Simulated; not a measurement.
Input (wB97X-V/def2-TZVPD):

Input:
```yaml
crystal:
  periodic: [false, false, false]
  atoms:
    - {symbol: C, position_ang: [1.31248259, -0.40730475, -0.01581883]}
    - {symbol: C, position_ang: [0.21233569, 0.49170516, -0.00153984]}
    - {symbol: O, position_ang: [-1.30999238, -0.17014658, 0.01473458]}
    - {symbol: H, position_ang: [-1.90838626, 0.59467321, 0.02300549]}
    - {symbol: H, position_ang: [0.15861567, 1.11525560, 0.89952544]}
    - {symbol: H, position_ang: [0.13796085, 1.11854325, -0.89884804]}
    - {symbol: H, position_ang: [1.48189181, -0.98851779, 0.89309476]}
    - {symbol: H, position_ang: [1.46094728, -0.98518403, -0.93050226]}
basis:
  gaussian:
    orbitals: def2-TZVPD
hamiltonian:
  xc: {name: wB97X-V}
total_charge: -1
output: {forces: true}
```

Output:

```
WARN dft: RAYON_NUM_THREADS=4 ignored (pool sized by the plan → 4); use --threads N
Functional definition: wB97X-V
integrals: 0.07 GiB planned
787 factors; their error is unknown
integrals: 0.10 GiB planned
326 factors; integrals over basis functions are off by at most 1.4e-5 eV
mean field: 0.79 GiB planned
mean field evaluation 1: about -4198.9865 eV, gradient 2.9e1 eV
mean field evaluation 2: about -4199.7021 eV, gradient 2.5e1 eV
mean field evaluation 4: about -4201.0534 eV, gradient 8.6e-1 eV
mean field evaluation 8: about -4201.0642 eV, gradient 3.2e-2 eV
mean field evaluation 16: about -4201.0465 eV, gradient 2.3e-4 eV
mean field -4201.04654500 eV, -154.3856129572 hartree, gradient 3.5e-5 eV, S^2 0.000000; 0 other end points of the search recorded, 0 dependent functions left out
the calculation of the forces begins
reference -4201.04654271 eV, -154.3856128730 hartree; 13, 13 occupied and 146, 146 virtual orbitals, 787 factors
Total energy: -4201.04654271 eV, -154.3856128730 hartree
Atom 0 at     1.312483    -0.407305    -0.015819 Å, force     0.117596    -0.116690    -0.001564 eV/Å
Atom 1 at     0.212336     0.491705    -0.001540 Å, force    -0.380436     0.084087     0.004523 eV/Å
Atom 2 at    -1.309992    -0.170147     0.014735 Å, force     0.209299     0.271895    -0.001907 eV/Å
Atom 3 at    -1.908386     0.594673     0.023005 Å, force     0.116737    -0.159188    -0.001632 eV/Å
Atom 4 at     0.158616     1.115256     0.899525 Å, force    -0.033194    -0.009595     0.039699 eV/Å
Atom 5 at     0.137961     1.118543    -0.898848 Å, force    -0.034097    -0.009451    -0.038961 eV/Å
Atom 6 at     1.481892    -0.988518     0.893095 Å, force     0.002847    -0.030657     0.069523 eV/Å
Atom 7 at     1.460947    -0.985184    -0.930502 Å, force     0.001248    -0.030402    -0.069682 eV/Å
Dipole moment:    -0.516302     0.439290     0.006733 e Å
```
